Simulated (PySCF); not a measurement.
Below is a simulated gas-phase P 2p photoelectron spectrum of `O=[PH]1CC1`.

Every computed line was given a Gaussian of 0.5 eV full width at half maximum and an area set by the number of equivalent atoms (split 2:1 within a doublet); the highest printed point is 100. Method used: PySCF, delta-SCF UKS SCAN, pcX-2 on the ionised atom, pcseg-1 elsewhere, spin-free X2C.

binding energy (eV), intensity and a bar:
```
    137.6          0 
    137.7          1 
    137.8          5 #
    137.9         14 ####
    138.0         32 ##########
    138.1         58 #################
    138.2         85 ##########################
    138.3        100 ##############################
    138.4         94 ############################
    138.5         71 #####################
    138.6         43 #############
    138.7         23 #######
    138.8         16 #####
    138.9         20 ######
    139.0         31 #########
    139.1         44 #############
    139.2         50 ###############
    139.3         46 ##############
    139.4         34 ##########
    139.5         20 ######
    139.6          9 ###
    139.7          4 #
    139.8          1 
    139.9          0
```

Q: Count the maxima, the lines and the sites behind this envelope.

A: The curve has 2 maxima (at 138.3 and 139.2 eV). Under it lie 2 lines from 1 inequivalent phosphorus site, drawn as a 2p3/2, 2p1/2 pair.

Q: Decompose the envelope and assign each component. Numbering: `[O:1]=[PH:2]1[CH2:3][CH2:4]1`.

A: 
| position (eV) | relative area | line | atoms | environment |
| --- | --- | --- | --- | --- |
| 138.32 | 0.67 | P 2p3/2 | P2 | phosphoryl phosphorus |
| 139.21 | 0.33 | P 2p1/2 | P2 | phosphoryl phosphorus |

The curve has no shake-up lines and no vibrational structure. Spin–orbit coupling isn't in the SCF: each 2p doublet comes from a relaxed spin-free hole plus a matrix of the shell (mean-field spin–orbit coupling and the ground-state 2p splitting), with 2p3/2 averaged over its two sublevels. 2p1/2 minus 2p3/2 (ligand field included): P 0.89 eV. Geometry: GFN2-xTB; no solvent, vibrations or thermal averaging.

The PySCF run behind this (9 atoms in its input) took 56 s of wall time on one thread (processor not recorded).
